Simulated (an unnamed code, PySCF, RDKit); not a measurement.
Noncovalent pair: HCl (SMILES Cl) (first 2 atoms) with H2S (SMILES S); geometry from B3LYP-D3(BJ)/def2-TZVP, rigid monomers moved along the line of their centres of mass till H2···S3 is 4.30 Å.
(charge 0, multiplicity 1):
```xyz
5

Cl     0.554     0.186    -0.627
H      0.473     0.349     0.661
S      0.133     0.526     4.941
H     -0.998    -0.198     4.918
H      0.903    -0.565     5.084
```

Interaction energies are E(AB) − E(A) − E(B) at the monomers' geometry in the complex; basis-set methods are counterpoise corrected. Rows marked so take none. RDKit's UFF carries no charges.

Frozen-core correlation. CBS(a, b) extrapolates the correlation energy as X⁻³ and adds the Hartree–Fock energy of set b. Rows in LANL2DZ, STO-3G carry no dispersion term and start afresh at each structure. LANL2DZ brings its own core potentials from Na on.

Run with the unnamed code (Gaussian orbitals); PySCF for LANL2DZ rows, STO-3G rows; RDKit for the force fields. Values without a source in brackets are computed.

```csv
level,interaction energy (kJ/mol)
UFF,-0.6
HF/STO-3G (no counterpoise),-1.1
r2SCAN/def2-TZVPPD,-2.6
B3LYP/LANL2DZ (no counterpoise),-2.8
B3LYP/def2-TZVPPD,?
wB97X-V/def2-TZVPPD,-2.9
MP2/aug-cc-pV(T+d)Z,-3.0
SCS-MP2/aug-cc-pV(D+d)Z,-2.9
"MP2/CBS(aug-cc-pV(T+d)Z, aug-cc-pV(Q+d)Z) + ΔCCSD(T)/aug-cc-pV(T+d)Z",-2.9
```

Problem. Fill in the missing entries.

Solution. 
- B3LYP/def2-TZVPPD, interaction energy (kJ/mol): -2.1

The unnamed code is an electronic-structure program.
